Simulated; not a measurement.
# Molecular dynamics of CH2ClFO2

Input:

```yaml
crystal:
  periodic: [false, false, false]
  atoms:
    - { symbol: O, position_ang: [-1.046805, 0.086345, 0.615312] }
    - { symbol: C, position_ang: [-0.057709, -0.095939, -0.313151] }
    - { symbol: O, position_ang: [1.209202, -0.105214, 0.213399] }
    - { symbol: F, position_ang: [-0.343891, -1.266903, -0.921747] }
    - { symbol: Cl, position_ang: [-0.056324, 1.218802, -1.57125] }
    - { symbol: H, position_ang: [-0.874528, 0.92814, 1.069554] }
    - { symbol: H, position_ang: [1.231355, -0.833131, 0.862082] }
basis:
  gaussian: { orbitals: "6-31G*" }
hamiltonian:
  xc: b3lyp
  dispersion: d4
md:
  timestep: 1.0
  n_steps: 150
  ensemble: nvt_langevin
  temperature: 500.0
  initial_velocities: maxwell_boltzmann
  seed: 675302
  friction: 0.05
scf:
  lower_state_search: "off"
```

Run as:

```bash
$ dft run input.yaml --threads 1 --pin off --max-ram 2048MiB --backend cpu --events-out ev --progress --plain --runs-dir out
```

It starts from a relaxed structure.

Output, in part (step lines, the closing report, with atoms numbered from 0):

```
md step     0: t =     0.00 fs  T =   428.6 K  F+E_penalty+E_count = -20402.77083514 eV  E_kin = 0.387780 eV  (14 SCF iters)
[... lines left out ...]
Total energy: -20402.21875902 eV, -749.7677102734 hartree
Atom 0 at    -0.772284     0.387281     0.891651 Å, force     1.590012     0.468123     0.013015 eV/Å
Atom 1 at     0.066760    -0.110355    -0.161201 Å, force    -2.019167     0.125952     0.811491 eV/Å
Atom 2 at     1.273830    -0.612518     0.293795 Å, force    -0.823157     0.345888    -0.222204 eV/Å
Atom 3 at    -0.700335    -1.038478    -0.889658 Å, force     1.315646     0.345392     1.831750 eV/Å
Atom 4 at     0.141635     1.217566    -1.378580 Å, force     1.134843     0.489014    -0.271447 eV/Å
Atom 5 at    -0.409947     1.289791     1.216481 Å, force    -0.625563    -1.941420    -0.960799 eV/Å
Atom 6 at     1.303474    -0.658475     1.289378 Å, force    -0.572613     0.167051    -1.201807 eV/Å
Dipole moment:     0.258332     0.223911     0.652305 e Å
```

The steps, from the saved trajectory:

| time (fs) | T (K) | potential energy less start (eV) |
| --- | --- | --- |
| 0.0 | 429 | 0.000 |
| 5.0 | 417 | 0.111 |
| 10.0 | 300 | 0.293 |
| 15.0 | 391 | 0.214 |
| 20.0 | 526 | 0.085 |
| 25.0 | 453 | 0.225 |
| 30.0 | 408 | 0.172 |
| 35.0 | 301 | 0.172 |
| 40.0 | 242 | 0.258 |
| 45.0 | 376 | 0.350 |
| 50.0 | 417 | 0.442 |
| 55.0 | 288 | 0.454 |
| 60.0 | 441 | 0.437 |
| 65.0 | 294 | 0.454 |
| 70.0 | 440 | 0.396 |
| 75.0 | 461 | 0.248 |
| 80.0 | 546 | 0.275 |
| 85.0 | 627 | 0.286 |
| 90.0 | 704 | 0.229 |
| 95.0 | 534 | 0.327 |
| 100.0 | 425 | 0.373 |
| 105.0 | 415 | 0.547 |
| 110.0 | 284 | 0.586 |
| 115.0 | 478 | 0.448 |
| 120.0 | 735 | 0.305 |
| 125.0 | 704 | 0.311 |
| 130.0 | 766 | 0.197 |
| 135.0 | 644 | 0.425 |
| 140.0 | 467 | 0.631 |
| 145.0 | 826 | 0.458 |
| 150.0 | 502 | 0.552 |

The run went to its last step. The mean temperature of the second half is 15 % above the set value. A run of 0.15 ps of so small a system gives no equilibrium averages.

The same pairs are bonded in the first frame and the last. Pairs count as bonded within 1.25 times the sum of covalent radii (0.12 Å more for H–H).

Last frame:

```xyz
7
Properties=species:S:1:pos:R:3
O -0.772 0.387 0.892
C 0.067 -0.110 -0.161
O 1.274 -0.613 0.294
F -0.700 -1.038 -0.890
Cl 0.142 1.218 -1.379
H -0.410 1.290 1.216
H 1.304 -0.658 1.289
```

The run took 4.8 min on 1 thread of Arm Neoverse V2 (shared host), peak memory 0.14 GiB.
